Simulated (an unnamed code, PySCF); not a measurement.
Process, species as SMILES: PP (P2H4) [phosphanylphosphane] + [H][H] (H2) -> 2 P (PH3)

Wanted: energy of full hydrogenation (electronic), in kcal/mol. Conventions: valence correlation only; dispersion terms only where a functional's name holds one; no spin-orbit coupling; non-relativistic. Basis-set limits of correlation are two-point, X^-3; Hartree-Fock from the larger set. First-principles rows: single points at B3LYP-D3(BJ) geometries (unnamed code).

| species | coefficient | E at BP86/def2-SVP (PySCF), Eh | E at wB97X-V/def2-TZVPD (unnamed code), Eh |
|---|---|---|---|
| PP (P2H4) | -1 | -684.95510 | -685.00944 |
| [H][H] (H2) | -1 | -1.17203 | -1.17238 |
| P (PH3) | +2 | -343.06833 | -343.09555 |

Coupled cluster (unnamed code) is a level with limits of its own, used here on species with T1 under 0.025 (0.045 for open shells) and stable references: CCSD(T)/CBS(cc-pV(T+d)Z,cc-pV(Q+d)Z). Value to compare with, CCSD(T)/CBS(cc-pV(T+d)Z,cc-pV(Q+d)Z) (unnamed code): -4.7 kcal/mol. 1 Eh = 627.5095 kcal/mol.

Task: Work the quantity out at each level, and compare with CCSD(T)/CBS(cc-pV(T+d)Z,cc-pV(Q+d)Z) (unnamed code).

Result: 
- BP86/def2-SVP: the sum of coefficient times E is -0.00953 Eh, or -5.98 kcal/mol. Result: -6.0 kcal/mol. Its difference against CCSD(T)/CBS(cc-pV(T+d)Z,cc-pV(Q+d)Z) (unnamed code) is -1.3 kcal/mol.
- wB97X-V/def2-TZVPD: the sum of coefficient times E is -0.00928 Eh, or -5.82 kcal/mol. Result: -5.8 kcal/mol. Its difference against CCSD(T)/CBS(cc-pV(T+d)Z,cc-pV(Q+d)Z) (unnamed code) is -1.1 kcal/mol.
